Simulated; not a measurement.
System: chloro(dimethyl)borane, C₂H₆BCl, charge 0, multiplicity 1. SMILES: CB(C)Cl
Geometry from a B3LYP-D3(BJ)/def2-TZVP optimisation:
```
B
C 1 1.5594
H 2 1.0898 1 114.04
H 2 1.0923 3 109.73 1 -127.14
H 2 1.0986 3 106.73 4 -114.63
C 1 1.5594 2 123.81 3 -153.33
H 6 1.0898 1 114.04 2 -153.33
H 6 1.0923 7 109.73 1 -127.14
H 6 1.0986 7 106.73 8 -114.63
Cl 1 1.7805 2 118.10 3 26.67
```

Wanted: enthalpy of formation at 298 K, in kcal/mol. Terms: no dispersion term unless named; valence correlation only; no spin-orbit coupling; non-relativistic; UHF or UKS for open shells; six Cartesian d functions in 6-31G* and its kin unless marked 5d. CBS(X,Y): correlation extrapolated as X^-3; Hartree-Fock from the larger set. Ab initio and DFT rows: single points at B3LYP-D3(BJ) geometries, with unscaled harmonic terms from B3LYP/6-31G* at its own minima, enthalpies of formation by atomisation with measured atoms.

```json
[
 {"species": "CB(C)Cl", "coefficient": "+1", "E at B3LYP/6-31G*, Eh": "-564.93526", "E at B3LYP/def2-TZVPD, Eh": "-565.01059", "H(298 K) - E, kcal/mol": "53.77"},
 {"species": "B atom", "coefficient": "-1", "E at B3LYP/6-31G*, Eh": "-24.65435", "E at B3LYP/def2-TZVPD, Eh": "-24.66397", "H(298 K) - E, kcal/mol": "-"},
 {"species": "C atom", "coefficient": "-2", "E at B3LYP/6-31G*, Eh": "-37.84628", "E at B3LYP/def2-TZVPD, Eh": "-37.85953", "H(298 K) - E, kcal/mol": "-"},
 {"species": "Cl atom", "coefficient": "-1", "E at B3LYP/6-31G*, Eh": "-460.13624", "E at B3LYP/def2-TZVPD, Eh": "-460.16775", "H(298 K) - E, kcal/mol": "-"},
 {"species": "H atom", "coefficient": "-6", "E at B3LYP/6-31G*, Eh": "-0.50027", "E at B3LYP/def2-TZVPD, Eh": "-0.50215", "H(298 K) - E, kcal/mol": "-"}
]
```

The atoms take no thermal term, since their enthalpies of formation at 0 K are used: the result is the sum of coefficient times E, plus the molecule's thermal term, plus number times (enthalpy of formation minus H(298) - H(0)) over the atoms. Measured values of the atoms (G2/97 table in ASE), kcal/mol:

```json
[
 {"atom": "B", "number": "1", "enthalpy of formation of the gas at 0 K": "136.20", "H(298) - H(0) of the element's standard state": "0.29"},
 {"atom": "C", "number": "2", "enthalpy of formation of the gas at 0 K": "169.98", "H(298) - H(0) of the element's standard state": "0.25"},
 {"atom": "Cl", "number": "1", "enthalpy of formation of the gas at 0 K": "28.59", "H(298) - H(0) of the element's standard state": "1.10"},
 {"atom": "H", "number": "6", "enthalpy of formation of the gas at 0 K": "51.63", "H(298) - H(0) of the element's standard state": "1.01"}
]
```

Coupled cluster is a level with limits of its own, used here on species with T1 under 0.025 (0.045 for open shells) and stable references: CCSD(T)/CBS(aug-cc-pV(T+d)Z,aug-cc-pV(Q+d)Z). Value to compare with, CCSD(T)/CBS(aug-cc-pV(T+d)Z,aug-cc-pV(Q+d)Z): -51.4 kcal/mol. 1 Eh = 627.5095 kcal/mol.

**Question.** Compute it at each level from the table, and compare with CCSD(T)/CBS(aug-cc-pV(T+d)Z,aug-cc-pV(Q+d)Z).

**Answer.** 
- B3LYP/6-31G*: the sum of coefficient times E is -1.45049 Eh, or -910.20 kcal/mol; the thermal terms add 53.77; the atoms' measured terms add 806.58. Result: -49.8 kcal/mol. Its difference against CCSD(T)/CBS(aug-cc-pV(T+d)Z,aug-cc-pV(Q+d)Z) is 1.6 kcal/mol.
- B3LYP/def2-TZVPD: the sum of coefficient times E is -1.44691 Eh, or -907.95 kcal/mol; the thermal terms add 53.77; the atoms' measured terms add 806.58. Result: -47.6 kcal/mol. Its difference against CCSD(T)/CBS(aug-cc-pV(T+d)Z,aug-cc-pV(Q+d)Z) is 3.8 kcal/mol.
